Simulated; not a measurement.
## Surface energy of the (111) face of bcc Rb at several levels of theory

No measured value is used here.

```tsv
level (code)	value (J/m²)
LDA	0.13
PBE	0.10
PBEsol	0.12
```

Computed faces are unreconstructed. Each level is taken at its own relaxed cell. The program's density-functional and Hartree–Fock values are scalar-relativistic unless marked +SOC, with PAW data made under PBE.

The program is a first-principles code.
